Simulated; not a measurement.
in.yaml

```yaml
crystal:
  periodic: [false, false, false]
  atoms:
    - {symbol: Si, position_ang: [0.000000, 0.000000, 0.000000]}
    - {symbol: Al, position_ang: [0.000000, 0.000000, 2.579000]}
basis:
  gaussian: {orbitals: cc-pVDZ}
magnetization: {spin_polarized: false, initial_magnetization: 1}
correlation: {active_space: {ras: {orbitals: [3, 1, 22], electrons: 7, max_holes: 3, max_particles: 3}, fixed_orbitals: true}}
accuracy: high
output: {forces: true}
```

```sh
$ dft run in.yaml --threads 1 --pin off --events-out ev --progress --plain --max-ram 2393MiB
```

Output:

```
689 factors; integrals over basis functions are off by at most 3.2e-9 eV
mean field evaluation 1: about -14440.5521 eV, gradient 7.5e0 eV
mean field evaluation 2: about -14440.6068 eV, gradient 7.5e0 eV
mean field evaluation 4: about -14441.0998 eV, gradient 1.2e0 eV
mean field evaluation 8: about -14441.1359 eV, gradient 3.4e-1 eV
mean field evaluation 16: about -14441.1421 eV, gradient 6.4e-2 eV
mean field evaluation 32: about -14441.1424 eV, gradient 3.1e-7 eV
mean field evaluation 64: about -14441.6433 eV, gradient 6.0e-2 eV
mean field evaluation 96: about -14442.1610 eV, gradient 8.8e-6 eV
mean field evaluation 128: about -14441.6798 eV, gradient 3.9e-1 eV
mean field evaluation 160: about -14442.1608 eV, gradient 6.9e-2 eV
mean field evaluation 192: about -14441.6434 eV, gradient 3.1e-5 eV
mean field evaluation 224: about -14441.6434 eV, gradient 2.5e-5 eV
mean field evaluation 256: about -14442.0752 eV, gradient 7.3e-1 eV
mean field -14442.16095466 eV, -530.7396258355 hartree, gradient 4.9e-9 eV, S^2 0.750000; 16 other end points of the search recorded, 0 dependent functions left out
reference -14442.16095466 eV, -530.7396258355 hartree; 14, 13 occupied and 22, 23 virtual orbitals, 689 factors
state -14445.86179365 eV, -530.8756291597 hartree
the calculation of the forces begins
Total energy: -14445.86179365 eV, -530.8756291597 hartree
Atom 0 at     0.000000     0.000000     0.000000 Å, force    -0.000000    -0.000000     0.775805 eV/Å
Atom 1 at     0.000000     0.000000     2.579000 Å, force     0.000000     0.000000    -0.775805 eV/Å
Dipole moment:     0.000000     0.000000     0.356048 e Å
```

Forces (eV/Å):
```
Si   0.000  0.000  0.776
Al   0.000  0.000 -0.776
```

Ran on 1 thread of Arm Neoverse V1, shared host: 6.5 s wall, 0.18 GiB peak host memory.
